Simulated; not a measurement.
**How the polycrystal shear modulus of A-type hexagonal La2O3 moves with the method**

No measured value is used here.

```json
[
 {"level (code)": "LDA", "value (GPa)": "48.7", "cell (Å³/atom)": "15.54"},
 {"level (code)": "PBE", "value (GPa)": "36.6", "cell (Å³/atom)": "16.64"},
 {"level (code)": "PBEsol", "value (GPa)": "43.8", "cell (Å³/atom)": "15.96"},
 {"level (code)": "r²SCAN", "value (GPa)": "…", "cell (Å³/atom)": "16.43"}
]
```

### Question
Some entries are withheld; supply them.

### Answer

- r²SCAN, value (GPa): 42.7

Each level is taken at its own relaxed cell. Cutoffs differ between the levels. The program's density-functional and Hartree–Fock values are scalar-relativistic unless marked +SOC, with PAW data made under PBE.
